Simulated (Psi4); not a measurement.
# MgCl2 (SMILES [Cl][Mg][Cl]): levels of theory compared

Aim: a comparison of 5 runs (B3LYP/cc-pVTZ, BLYP/cc-pVTZ, PBE/cc-pVTZ, SVWN5/cc-pVTZ, r2SCAN/cc-pVTZ) of MgCl2. 

Program for the calculation: Psi4 1.11.

2 further runs of the same task are left out: 2 that didn't finish. Runs told in other sessions of the task aren't counted.

### 1 The system as given

MgCl2 has 3 atoms, charge 0, and is taken as a singlet. As SMILES, `[Cl][Mg][Cl]`. One bond was lengthened or shortened from a relaxed shape.

Bond lengths: Cl1–Mg2 2.169 Å, Mg2–Cl3 2.494 Å. Angles: Cl1–Mg2–Cl3 179.9°.

### 2 Energy and gradient at B3LYP/cc-pVTZ (run 1)

job.py

```python
import psi4

psi4.set_memory(1600000000)
psi4.set_num_threads(1)
psi4.core.set_output_file('run.log', False)

molecule = psi4.geometry("""
0 1
Cl     0.533941     2.352539     0.540126
Mg     0.064641     0.288539     0.066226
Cl    -0.470100    -2.086400    -0.477600
symmetry c1
""")

psi4.set_options({
    'basis': 'cc-pVTZ',
    'puream': True,
    'e_convergence': 1e-09,
    'd_convergence': 1e-08,
    'scf_type': 'pk',
    'dft_radial_points': 99,
    'dft_spherical_points': 590,
})

E, wfn = psi4.gradient("b3lyp", molecule=molecule, return_wfn=True)
psi4.oeprop(wfn, "MAYER_INDICES", "LOWDIN_CHARGES", "WIBERG_LOWDIN_INDICES")
print('gradient / Eh bohr^-1')
print(E.np.round(6))
print(f'energy = {wfn.energy():.10f} Eh')
```

The run is started by

```bash
python job.py
```

run.log:

```text
[...]
  Running in c1 symmetry.
[...]
  Nuclear repulsion =  125.839964478318478
[...]
  Multiplicity = 1
[...]
  Nalpha       = 23
  Nbeta        = 23
[...]
    Number of basis functions: 102
[...]
   @RKS iter   1: -1120.59281879797845   -3.95342e-01   4.85966e-03 ADIIS/DIIS
[...]
   @RKS iter  10: -1120.71624527217182   -4.57021e-11   5.83039e-09 DIIS
[...]
    Orbital Energies [Eh]
    ---------------------
    Doubly Occupied:
       1A   -101.541635     2A   -101.518336     3A    -46.933787
       4A     -9.448272     5A     -9.422633     6A     -7.207057
       7A     -7.204477     8A     -7.204477     9A     -7.182320
      10A     -7.178674    11A     -7.178674    12A     -3.201565
      13A     -1.948285    14A     -1.948285    15A     -1.941851
      16A     -0.800434    17A     -0.763564    18A     -0.376490
      19A     -0.332668    20A     -0.331564    21A     -0.331564
      22A     -0.297781    23A     -0.297781
[...]
  @RKS Final Energy: -1120.71624527217182
   => Energetics <=
    Nuclear Repulsion Energy =            125.8399644783184783
    One-Electron Energy =               -1802.0690086515091934
    Two-Electron Energy =                 614.3571893256413432
    DFT Exchange-Correlation Energy =     -58.8443904246222473
    Empirical Dispersion Energy =           0.0000000000000000
    VV10 Nonlocal Energy =                  0.0000000000000000
    Total Energy =                      -1120.7162452721718182
[...]
  -Total Gradient:
     Atom            X                  Y                   Z
    ------   -----------------  -----------------  -----------------
       1       -0.000164951810    -0.000656964731    -0.000000000000
       2        0.011465508095     0.041818620267     0.000000000000
       3       -0.011300697211    -0.041163321911     0.000000000000
[...]
```

The script printed:

```text
gradient / Eh bohr^-1
[[-0.000165 -0.000657 -0.      ]
 [ 0.011466  0.041819  0.      ]
 [-0.011301 -0.041163  0.      ]]
energy = -1120.7162452722 Eh
```

It took 75 s on 1 thread of Intel Xeon Platinum 8488C (Sapphire Rapids), shared host; peak memory 0.98 GiB.

### 3 The energy at BLYP/cc-pVTZ (run 2)

cl2mg.in

```
memory 1600 mb

molecule {
  0 1
  Cl     0.533941     2.352539     0.540126
  Mg     0.064641     0.288539     0.066226
  Cl    -0.470100    -2.086400    -0.477600
  symmetry c1
}

set basis cc-pVTZ
set reference rks
set puream true
set e_convergence 1e-09
set d_convergence 1e-08
set scf_type pk
set dft_radial_points 99
set dft_spherical_points 590

E, wfn = energy("blyp", return_wfn=True)
print_variables()
```

The run is started by

```bash
psi4 -n 1 cl2mg.in cl2mg.out
```

cl2mg.out:

```text
[...]
  Running in c1 symmetry.
[...]
  Nuclear repulsion =  125.839964478318478
[...]
  Multiplicity = 1
[...]
  Nalpha       = 23
  Nbeta        = 23
[...]
    Number of basis functions: 102
[...]
   @RKS iter   1: -1120.51264716271180   -2.84128e-01   5.44258e-03 ADIIS/DIIS
[...]
   @RKS iter  11: -1120.66526396308359   -3.86535e-12   3.27855e-09 DIIS
[...]
  @RKS Final Energy: -1120.66526396308359
   => Energetics <=
    Nuclear Repulsion Energy =            125.8399644783184783
    One-Electron Energy =               -1801.8435900279905582
    Two-Electron Energy =                 628.3215090693358889
    DFT Exchange-Correlation Energy =     -72.9831474827475120
    Empirical Dispersion Energy =           0.0000000000000000
    VV10 Nonlocal Energy =                  0.0000000000000000
    Total Energy =                      -1120.6652639630835893
[...]
 Multipole Moments:
 ------------------------------------------------------------------------------------
     Multipole            Electronic (a.u.)      Nuclear  (a.u.)        Total (a.u.)
 ------------------------------------------------------------------------------------
 L = 1.  Multiply by 2.5417464519 to convert [e a0] to [Debye]
 Dipole X            :          0.1084003            0.0195578            0.1279581
 Dipole Y            :          0.4052296            0.0752720            0.4805016
 Dipole Z            :         -0.0000000           -0.0000000           -0.0000000
 Magnitude           :                                                    0.4972475
[...]
```

It took 21 s on 1 thread of Intel Xeon Platinum 8488C (Sapphire Rapids), shared host; peak memory 0.98 GiB.

Run 3 isn't shown in full; the table further down has it.

### 4 Energy and gradient at SVWN5/cc-pVTZ (run 4)

cl2mg.xyz

```xyz
3
Cl2Mg
Cl     0.533941     2.352539     0.540126
Mg     0.064641     0.288539     0.066226
Cl    -0.470100    -2.086400    -0.477600
```

calc.py

```python
import psi4

psi4.set_memory(1600000000)
psi4.set_num_threads(1)
psi4.set_output_file('cl2mg.out', False)

with open('cl2mg.xyz') as f:
    atoms = ''.join(f.readlines()[2:])
molecule = psi4.geometry('0 1\n' + atoms + 'symmetry c1\nno_reorient\nno_com')

psi4.set_options({
    'basis': 'cc-pVTZ',
    'puream': True,
    'e_convergence': 1e-09,
    'd_convergence': 1e-08,
    'scf_type': 'pk',
    'dft_radial_points': 99,
    'dft_spherical_points': 590,
})

e_tot, wfn = psi4.gradient('scf', dft_functional={"name": "SVWN5", "x_functionals": {"LDA_X": {}}, "c_functionals": {"LDA_C_VWN": {}}}, molecule=molecule, return_wfn=True)
psi4.oeprop(wfn, 'LOWDIN_CHARGES', 'MULLIKEN_CHARGES', 'MAYER_INDICES')
print('gradient / Eh bohr^-1')
print(e_tot.np.round(6))
print(f'energy = {wfn.energy():.10f} Eh')
for k, v in sorted(psi4.core.scalar_variables().items()):
    print(f'{k:45s} {v:18.10f}')
```

The run is started by

```bash
python calc.py
```

cl2mg.out:

```text
[...]
  Running in c1 symmetry.
[...]
  Nuclear repulsion =  125.839964478318478
[...]
  Multiplicity = 1
[...]
  Nalpha       = 23
  Nbeta        = 23
[...]
    Number of basis functions: 102
[...]
   @RKS iter   1: -1116.61201965069631   -2.94270e-01   5.22715e-03 ADIIS/DIIS
[...]
   @RKS iter  11: -1116.75272850204942   -1.18234e-11   3.12957e-09 DIIS
[...]
  @RKS Final Energy: -1116.75272850204942
   => Energetics <=
    Nuclear Repulsion Energy =            125.8399644783184783
    One-Electron Energy =               -1801.4371659289840863
    Two-Electron Energy =                 627.8552734818483714
    DFT Exchange-Correlation Energy =     -69.0108005332322278
    Empirical Dispersion Energy =           0.0000000000000000
    VV10 Nonlocal Energy =                  0.0000000000000000
    Total Energy =                      -1116.7527285020494219
[...]
  -Total Gradient:
     Atom            X                  Y                   Z
    ------   -----------------  -----------------  -----------------
       1        0.000871653795     0.003763781302     0.000868599449
       2        0.008662462746     0.038637044322     0.008836981062
       3       -0.009533394591    -0.042400427005    -0.009705312947
[...]
  Mulliken Charges: (a.u.)
   Center  Symbol    Alpha    Beta     Spin     Total
       1    CL     8.63674  8.63674  0.00000 -0.27348
       2    MG     5.65528  5.65528  0.00000  0.68944
       3    CL     8.70798  8.70798  0.00000 -0.41596
   Total alpha = 23.00000, Total beta = 23.00000, Total charge = -0.00000
  Lowdin Charges: (a.u.)
   Center  Symbol    Alpha    Beta     Spin     Total
       1    CL     8.38851  8.38851  0.00000  0.22298
       2    MG     6.08879  6.08879  0.00000 -0.17757
       3    CL     8.52271  8.52271  0.00000 -0.04541
[...]
```

Standard output:

```text
gradient / Eh bohr^-1
[[ 0.000872  0.003764  0.000869]
 [ 0.008662  0.038637  0.008837]
 [-0.009533 -0.0424   -0.009705]]
energy = -1116.7527285020 Eh
CURRENT ENERGY                                  -1116.7527285020
CURRENT REFERENCE ENERGY                        -1116.7527285020
DD SOLVATION ENERGY                                 0.0000000000
DFT FUNCTIONAL TOTAL ENERGY                     -1116.7527285020
DFT TOTAL ENERGY                                -1116.7527285020
DFT VV10 ENERGY                                     0.0000000000
DFT XC ENERGY                                     -69.0108005332
GRID ELECTRONS ALPHA                               23.0000000519
GRID ELECTRONS BETA                                23.0000000519
GRID ELECTRONS TOTAL                               46.0000001039
NUCLEAR REPULSION ENERGY                          125.8399644783
ONE-ELECTRON ENERGY                             -1801.4371659290
PCM POLARIZATION ENERGY                             0.0000000000
PE ENERGY                                           0.0000000000
SCF ITERATION ENERGY                            -1116.7527285020
SCF ITERATIONS                                     11.0000000000
SCF TOTAL ENERGY                                -1116.7527285020
TWO-ELECTRON ENERGY                               627.8552734818
XC GRID RADIAL POINTS                              99.0000000000
XC GRID SPHERICAL POINTS                          590.0000000000
XC GRID TOTAL POINTS                           168404.0000000000
```

It took 67 s on 1 thread of Intel Xeon Platinum 8488C (Sapphire Rapids), shared host; peak memory 0.89 GiB.

### 5 Energy and forces at r2SCAN/cc-pVTZ (run 5)

cl2mg.xyz is that of step 4.

cl2mg.py

```python
import psi4

psi4.set_memory(1600000000)
psi4.set_num_threads(1)
psi4.set_output_file('run.log', False)

with open('cl2mg.xyz') as f:
    atoms = ''.join(f.readlines()[2:])
molecule = psi4.geometry('0 1\n' + atoms + 'symmetry c1\nno_reorient\nno_com')

options = {'basis': 'cc-pVTZ', 'puream': True, 'e_convergence': 1e-09, 'd_convergence': 1e-08, 'scf_type': 'pk', 'dft_radial_points': 99, 'dft_spherical_points': 590}
psi4.set_options(options)

e, wfn = psi4.gradient("R2SCAN", return_wfn=True)
psi4.oeprop(wfn, "LOWDIN_CHARGES", "QUADRUPOLE", "WIBERG_LOWDIN_INDICES")
print('gradient / Eh bohr^-1')
print(e.np.round(6))
print(f'energy = {wfn.energy():.10f} Eh')
```

The run is started by

```bash
python cl2mg.py
```

run.log:

```text
[...]
  Running in c1 symmetry.
[...]
  Nuclear repulsion =  125.839964478318478
[...]
  Multiplicity = 1
[...]
  Nalpha       = 23
  Nbeta        = 23
[...]
    Number of basis functions: 102
[...]
   @RKS iter   1: -1120.45674523436969   -3.58349e-01   4.85346e-03 ADIIS/DIIS
[...]
   @RKS iter  10: -1120.57858295150982   -3.30374e-10   6.76136e-09 DIIS
[...]
    Orbital Energies [Eh]
    ---------------------
    Doubly Occupied:
       1A   -101.201320     2A   -101.178079     3A    -46.669657
       4A     -9.355452     5A     -9.329871     6A     -7.096157
       7A     -7.093674     8A     -7.093674     9A     -7.071577
      10A     -7.067885    11A     -7.067885    12A     -3.140133
      13A     -1.873566    14A     -1.873566    15A     -1.865103
      16A     -0.759549    17A     -0.722692    18A     -0.347301
      19A     -0.306868    20A     -0.303525    21A     -0.303525
      22A     -0.269351    23A     -0.269351
[...]
  @RKS Final Energy: -1120.57858295150982
   => Energetics <=
    Nuclear Repulsion Energy =            125.8399644783184783
    One-Electron Energy =               -1802.0450687369200296
    Two-Electron Energy =                 628.5863285699649623
    DFT Exchange-Correlation Energy =     -72.9598072628733405
    Empirical Dispersion Energy =           0.0000000000000000
    VV10 Nonlocal Energy =                  0.0000000000000000
    Total Energy =                      -1120.5785829515098158
[...]
  -Total Gradient:
     Atom            X                  Y                   Z
    ------   -----------------  -----------------  -----------------
       1        0.000291392159     0.001208557033     0.000282116603
       2        0.009301014023     0.041446170335     0.009481916321
       3       -0.009604174893    -0.042716116984    -0.009777517517
[...]
```

Standard output:

```text
gradient / Eh bohr^-1
[[ 0.000291  0.001209  0.000282]
 [ 0.009301  0.041446  0.009482]
 [-0.009604 -0.042716 -0.009778]]
energy = -1120.5785829515 Eh
```

Wall time 81 s (1 thread of Intel Xeon Platinum 8488C (Sapphire Rapids), shared host); peak memory 1 GiB.

### 6 Overview of the runs

```
run           level      task   energy (Eh)  dipole moment (D)  HOMO energy (eV)  LUMO energy (eV)  wall time
  1   B3LYP/cc-pVTZ  gradient  -1120.716245               1.33             -8.10             -2.65       75 s
  2    BLYP/cc-pVTZ    energy  -1120.665264               1.26             -6.86             -3.06       21 s
  3     PBE/cc-pVTZ  gradient  -1120.160453               1.28             -7.01             -3.07       75 s
  4   SVWN5/cc-pVTZ  gradient  -1116.752729               1.27             -7.19             -3.33       67 s
  5  r2SCAN/cc-pVTZ  gradient  -1120.578583               1.35             -7.33             -2.58       81 s
```

### 7 What came out

| quantity | value |
| --- | --- |
| run 5: total energy | -1120.57858 Eh |
| run 5: dipole moment | 1.35 D |
| run 5: HOMO energy | -7.33 eV |
| run 5: LUMO energy | -2.58 eV |
| run 5: HOMO–LUMO gap | 4.75 eV |
| run 5: largest force on an atom | 2.307 eV/Å |

The dipole moment (its size) runs from 1.26 D (BLYP/cc-pVTZ) to 1.35 D (r2SCAN/cc-pVTZ). The HOMO–LUMO gap runs from 3.80 eV (BLYP/cc-pVTZ) to 5.45 eV (B3LYP/cc-pVTZ). Totals of different functionals can't be ranked against each other. All runs together took 5.3 min, the longest 81 s.
